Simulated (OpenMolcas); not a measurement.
# singlet [PH2]+: a chain of runs

We compute a single-point energy (UHF/3-21G), then the energy (CASSCF(2,2)/3-21G), then the energy (CASPT2(2,2)/3-21G), then the energy (SC-NEVPT2(2,2)/3-21G), then a single-point energy (MRCI(2,2)/3-21G) of singlet [PH2]+. 

Program for the calculation: OpenMolcas 26.06.

**1. Starting point**

[PH2]+: 3 atoms, total charge +1, spin state singlet. As SMILES of the parent species, `[PH2]`. Geometry: relaxed at PBE0-D4/def2-TZVP. That shape belongs to the parent species and isn't relaxed for this state.

Bond lengths: P1–H2 1.424 Å, P1–H3 1.424 Å. Angles: H2–P1–H3 91.5°.

**2. A single-point energy at UHF/3-21G (run 1)**

Input file step1.inp:

```
&gateway
baslib=$CurrDir
coord
3
angstrom
P        0.525730      -0.309370       0.258210
H        0.114640       1.051490       0.176750
H       -0.640370      -0.742120      -0.434970
basis=3-21G
group=NoSym
&seward
&scf
uhf
charge=1
scramble=0.25
prorbitals=1 1
```

The basis set 3-21G is read from a file made from the Basis Set Exchange's data (not shown).

Started as:

```sh
export MOLCAS_MEM=1860
pymolcas step1.inp > step1.log
```

Standard output, shortened:

```text
--- Start Module: gateway ---
[...]
--- Stop Module: gateway /rc=_RC_ALL_IS_WELL_ ---
--- Start Module: seward ---
[...]
      Basis functions           17
--- Stop Module: seward /rc=_RC_ALL_IS_WELL_ ---
--- Start Module: scf ---
[...]
       Convergence after  22 Iterations
[...]
::    Total SCF energy                               -339.7702095483
[...]
      Total spin, S                                     0.2758738461
[...]
      Total electronic charge=   16.000000
      Total            charge=    1.000000
[...]
      Dipole Moment (debye):
      Origin of the operator (angstrom)=    0.4775   -0.2810    0.2345
                   X= -1.1020E+00               Y=  6.4845E-01               Z= -5.4123E-01           Total=  1.3884E+00
      Center of Charge (angstrom)
[...]
--- Stop Module: scf /rc=_RC_ALL_IS_WELL_ ---
[...]
```

Run time: 1.7 s. Hardware: 1 thread of Arm Neoverse V2, shared host; peak memory 0.37 GiB.

**3. A single-point energy at CASSCF(2,2)/3-21G (run 2)**

Input file step2.input:

```
>>> EXPORT MOLCAS_PRINT=2
&GATEWAY
BasLib=$CurrDir
Coord
3
angstrom
P        0.525730      -0.309370       0.258210
H        0.114640       1.051490       0.176750
H       -0.640370      -0.742120      -0.434970
Basis=3-21G
Group=NoSym
&SEWARD
&RASSCF
FileOrb=$CurrDir/step1.UnaOrb
Spin=1
Nactel=2 0 0
Inactive=7
Ras2=2
OrbListing=Nothing
```

The basis set 3-21G is read from a file made from the Basis Set Exchange's data (not shown).

Started as:

```sh
export MOLCAS_MEM=1860
pymolcas step2.input > step2.log
```

Standard output, shortened:

```text
--- Start Module: gateway ---
[...]
--- Stop Module: gateway /rc=_RC_ALL_IS_WELL_ ---
--- Start Module: seward ---
[...]
      Basis functions           17
--- Stop Module: seward /rc=_RC_ALL_IS_WELL_ ---
--- Start Module: rasscf ---
[...]
      Number of active orbitals                  2
[...]
      Spin quantum number                      0.0
[...]
      Active orbitals                            2
[...]
      Number of CSFs                             3
[...]
      Number of root(s) required                 1
[...]
      Convergence after 11 iterations
[...]
      printout of CI-coefficients larger than  0.05 for root  1
      energy=    -339.780422
      conf/sym  11     Coeff  Weight
             1  20   0.99043 0.98096
             3  02  -0.13800 0.01904
      Natural orbitals and occupation numbers for root  1
      sym 1:   1.961911   0.038089
      ************************************************************************************************************************
      *                                                    Final results                                                     *
[...]
::    RASSCF root number  1 Total energy:   -339.78042200
[...]
      Total electronic charge=   16.000000
      Total            charge=    1.000000
[...]
      Dipole Moment (debye):
      Origin of the operator (angstrom)=    0.4775   -0.2810    0.2345
                   X= -1.2176E+00               Y=  7.1650E-01               Z= -5.9803E-01           Total=  1.5341E+00
      Center of Charge (angstrom)
[...]
--- Stop Module: rasscf /rc=_RC_ALL_IS_WELL_ ---
[...]
```

Run time: 1.6 s. Hardware: 1 thread of Arm Neoverse V2, shared host; peak memory 0.37 GiB.

**4. A single-point energy at CASPT2(2,2)/3-21G (run 3)**

Input file step3.inp:

```
* H2P CASPT2

&GATEWAY
  BasLib
  $CurrDir
  Coord
  3
  angstrom
  P        0.525730      -0.309370       0.258210
  H        0.114640       1.051490       0.176750
  H       -0.640370      -0.742120      -0.434970
  Basis
  3-21G
  Group
  NoSym

&SEWARD

&RASSCF
  FileOrb
  $CurrDir/step2.RasOrb
  Spin
  1
  Nactel
  2 0 0
  Inactive
  7
  Ras2
  2
  OrbListing
  Nothing

&CASPT2
  Imaginary
  0.1
  Frozen
  5
```

The basis set 3-21G is read from a file made from the Basis Set Exchange's data (not shown).

Started as:

```sh
export MOLCAS_MEM=1860
pymolcas step3.inp > step3.log
```

Standard output, shortened:

```text
--- Start Module: gateway ---
[...]
--- Stop Module: gateway /rc=_RC_ALL_IS_WELL_ ---
[...]
      Basis functions           17
[...]
--- Start Module: rasscf ---
[...]
      Number of active orbitals                  2
[...]
      Spin quantum number                      0.0
[...]
      Active orbitals                            2
[...]
      Number of CSFs                             3
[...]
      Number of root(s) required                 1
[...]
      Convergence after  4 iterations
[...]
      printout of CI-coefficients larger than  0.05 for root  1
      energy=    -339.780422
      conf/sym  11     Coeff  Weight
             1  20   0.99043 0.98096
             3  02  -0.13800 0.01904
      Natural orbitals and occupation numbers for root  1
      sym 1:   1.961911   0.038089
      ************************************************************************************************************************
      *                                                    Final results                                                     *
[...]
::    RASSCF root number  1 Total energy:   -339.78042200
[...]
      Total electronic charge=   16.000000
      Total            charge=    1.000000
[...]
      Dipole Moment (debye):
      Origin of the operator (angstrom)=    0.4775   -0.2810    0.2345
                   X= -1.2176E+00               Y=  7.1650E-01               Z= -5.9803E-01           Total=  1.5341E+00
      Center of Charge (angstrom)
[...]
--- Stop Module: rasscf /rc=_RC_ALL_IS_WELL_ ---
--- Start Module: caspt2 ---
[...]
 ###    WARNING: User changed nr of frozen orbitals.                         ###
 ###############################################################################
[...]
      E2 (Variational):          -0.0416199241
      Total energy:            -339.8220419250
[...]
      Reference weight:           0.98027
[...]
::    CASPT2 Root  1     Total energy:   -339.82204193
[...]
--- Stop Module: caspt2 /rc=_RC_ALL_IS_WELL_ ---
[...]
```

Wall time 1.5 s (1 thread of Arm Neoverse V2, shared host); peak memory 0.37 GiB.

**5. The energy at SC-NEVPT2(2,2)/3-21G (run 4)**

Input file step4.input:

```
>>> EXPORT MOLCAS_PRINT=2

&GATEWAY
 BasLib=$CurrDir
 Coord
 3
 angstrom
 P        0.525730      -0.309370       0.258210
 H        0.114640       1.051490       0.176750
 H       -0.640370      -0.742120      -0.434970
 Basis=3-21G
 Group=NoSym

&SEWARD

&RASSCF
 FileOrb=$CurrDir/step2.RasOrb
 Spin=1
 Nactel=2 0 0
 Inactive=7
 Ras2=2
 OrbListing=Nothing

&CASPT2
 SC-NEVPT2
 Frozen=5
```

The basis set 3-21G is read from a file made from the Basis Set Exchange's data (not shown).

Started as:

```sh
export MOLCAS_MEM=1860
pymolcas step4.input > step4.log
```

Standard output, shortened:

```text
--- Start Module: gateway ---
[...]
--- Stop Module: gateway /rc=_RC_ALL_IS_WELL_ ---
[...]
      Basis functions           17
[...]
--- Start Module: rasscf ---
[...]
      Number of active orbitals                  2
[...]
      Spin quantum number                      0.0
[...]
      Active orbitals                            2
[...]
      Number of CSFs                             3
[...]
      Number of root(s) required                 1
[...]
      Convergence after  4 iterations
[...]
      printout of CI-coefficients larger than  0.05 for root  1
      energy=    -339.780422
      conf/sym  11     Coeff  Weight
             1  20   0.99043 0.98096
             3  02  -0.13800 0.01904
      Natural orbitals and occupation numbers for root  1
      sym 1:   1.961911   0.038089
      ************************************************************************************************************************
      *                                                    Final results                                                     *
[...]
::    RASSCF root number  1 Total energy:   -339.78042200
[...]
      Total electronic charge=   16.000000
      Total            charge=    1.000000
[...]
      Dipole Moment (debye):
      Origin of the operator (angstrom)=    0.4775   -0.2810    0.2345
                   X= -1.2176E+00               Y=  7.1650E-01               Z= -5.9803E-01           Total=  1.5341E+00
      Center of Charge (angstrom)
[...]
--- Stop Module: rasscf /rc=_RC_ALL_IS_WELL_ ---
--- Start Module: caspt2 ---
[...]
 ###    WARNING: User changed nr of frozen orbitals.                         ###
 ###############################################################################
[...]
      E2 (Variational):          -0.0397853270
[...]
      E2 (Variational):          -0.0397851959
      Total energy:            -339.8202071968
[...]
      Reference weight:           0.98232
[...]
::    SC-NEVPT2 Root  1     Total energy:   -339.82020720
[...]
--- Stop Module: caspt2 /rc=_RC_ALL_IS_WELL_ ---
[...]
```

Run time: 1.5 s. Hardware: 1 thread of Arm Neoverse V2, shared host; peak memory 0.37 GiB.

**6. A single-point energy at MRCI(2,2)/3-21G (run 5)**

Input file step5.inp:

```
&gateway
baslib=$CurrDir
coord
3
angstrom
P        0.525730      -0.309370       0.258210
H        0.114640       1.051490       0.176750
H       -0.640370      -0.742120      -0.434970
basis=3-21G
group=NoSym
&seward
&rasscf
fileorb=$CurrDir/step2.RasOrb
spin=1
nactel=2 0 0
inactive=7
ras2=2
orblisting=Nothing
&motra
lumorb
frozen=5
&guga
electrons=6
spin=1
inactive=2
active=2
ciall=1
&mrci
sdci
```

The basis set 3-21G is read from a file made from the Basis Set Exchange's data (not shown).

Started as:

```sh
export MOLCAS_MEM=1860
pymolcas step5.inp > step5.log
```

Standard output, shortened:

```text
--- Start Module: gateway ---
[...]
--- Stop Module: gateway /rc=_RC_ALL_IS_WELL_ ---
[...]
      Basis functions           17
[...]
      Number of active orbitals                  2
[...]
      Spin quantum number                      0.0
[...]
      Active orbitals                            2
[...]
      Number of CSFs                             3
[...]
      Number of root(s) required                 1
[...]
      Convergence after  4 iterations
[...]
      printout of CI-coefficients larger than  0.05 for root  1
      energy=    -339.780422
      conf/sym  11     Coeff  Weight
             1  20   0.99043 0.98096
             3  02  -0.13800 0.01904
      Natural orbitals and occupation numbers for root  1
      sym 1:   1.961911   0.038089
      ************************************************************************************************************************
      *                                                    Final results                                                     *
[...]
::    RASSCF root number  1 Total energy:   -339.78042200
[...]
      Dipole Moment (debye):
      Origin of the operator (angstrom)=    0.4775   -0.2810    0.2345
                   X= -1.2176E+00               Y=  7.1650E-01               Z= -5.9803E-01           Total=  1.5341E+00
      Center of Charge (angstrom)
[...]
      *** WARNING: Default frozen orbitals is overwritten by user input.
      *** Default values:   5
[...]
--- Start Module: guga ---
[...]
--- Stop Module: guga /rc=_RC_ALL_IS_WELL_ ---
--- Start Module: mrci ---
[...]
       (But an ACPF correction will be computed)
       USE THE DEFAULT ACPF G-VALUE GFAC=  0.33333333333333331
[...]
                      CI ENERGY:  -339.83655771
[...]
                ACPF CORRECTION:    -0.00150825
[...]
      Total electronic charge=   16.000000
      Total            charge=    1.000000
[...]
     ACPF CORRECTION:     -0.00150825
[...]
  CI State   1     Total energy:   -339.83655771     QDav:     -0.00229319     QACPF:     -0.00150825
[...]
--- Stop Module: mrci /rc=_RC_ALL_IS_WELL_ ---
[...]
```

It took 1.5 s on 1 thread of Arm Neoverse V2, shared host; peak memory 0.37 GiB.

**7. Outcome**

```
                                 quantity          value
           run 1, UHF/3-21G: total energy  -339.77021 Eh
            run 1, UHF/3-21G: HOMO energy      -20.12 eV
            run 1, UHF/3-21G: LUMO energy       -8.49 eV
          run 1, UHF/3-21G: HOMO–LUMO gap       11.63 eV
                   run 1, UHF/3-21G: ⟨S²⟩          0.352
   run 2, CASSCF(2,2)/3-21G: total energy  -339.78042 Eh
   run 3, CASPT2(2,2)/3-21G: total energy  -339.82204 Eh
run 4, SC-NEVPT2(2,2)/3-21G: total energy  -339.82021 Eh
     run 5, MRCI(2,2)/3-21G: total energy  -339.83656 Eh
```

In words: ⟨S²⟩ (run 1, UHF/3-21G) is 0.35 where a pure singlet has 0.00: the reference is spin-contaminated. Mulliken charges (run 4, SC-NEVPT2(2,2)/3-21G) of the CASSCF density run from +0.05 on H2 to +0.90 on P1.
